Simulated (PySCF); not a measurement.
Isomers of C3H3NO.

All values: PBE0/pcSseg-1 (PySCF) at GFN2-xTB geometries, gas phase, one conformer each.

(1) Rank by the highest IAO charge on any atom, highest value first.
A. `c1cnoc1`
B. `[CH2:1]=[CH:2][N:3]=[C:4]=[O:5]` with C1–C2–N3–C4 0°
C. propiolamide (`C#CC(N)=O`)
D. `CC(=O)C#N`

(2) Rank by LUMO energy, lowest first.
A. `CC(=O)C#N`
B. `C1=CON=C1`
C. `[CH2:1]=[CH:2][N:3]=[C:4]=[O:5]` with C1–C2–N3–C4 0°
D. propiolamide (`C#CC(N)=O`)
E. oxazole (`c1cocn1`)

(3) Rank by the highest Hirshfeld charge on any atom, highest value first.
A. `CC(=O)C#N`
B. oxazole, `o1cncc1`
C. propiolamide (`C#CC(N)=O`)
D. `[CH2:1]=[CH:2][N:3]=[C:4]=[O:5]` with C1–C2–N3–C4 0°

Results:

(1) B (+0.528 e), C (+0.437 e), D (+0.371 e), A (+0.184 e).

(2) A (-2.55 eV), D (-0.94 eV), C (-0.65 eV), B (-0.46 eV), E (-0.13 eV).

(3) D (+0.251 e), A (+0.194 e), C (+0.179 e), B (+0.084 e).

All values together:

```tsv
SMILES	μ (D)	HOMO (eV)	LUMO (eV)	lowest IAO charge (e)	highest IAO charge (e)	lowest Hirshfeld charge (e)	highest Hirshfeld charge (e)
CC(=O)C#N	3.30	-8.82	-2.55	-0.473 (C)	+0.371 (C)	-0.191 (O)	+0.194 (C)
c1cocn1	1.59	-7.37	-0.13	-0.313 (N)	+0.183 (H)	-0.199 (N)	+0.084 (C)
c1cnoc1	2.98	-7.89	-0.46	-0.257 (C)	+0.184 (H)	-0.116 (N)	+0.077 (H)
C=CN=C=O	2.24	-7.33	-0.65	-0.357 (O)	+0.528 (C)	-0.190 (O)	+0.251 (C)
C#CC(N)=O	3.96	-7.88	-0.94	-0.500 (N)	+0.437 (C)	-0.281 (O)	+0.179 (C)
```

Conformers: `[CH2:1]=[CH:2][N:3]=[C:4]=[O:5]` with C1–C2–N3–C4 0°.

Time and hardware: 5 timed runs behind this (PBE0/pcSseg-1 NMR shielding; inputs of 8 atoms) took 4.6 to 9.5 s of wall time each (median 5.8 s), on one thread (processor not recorded).
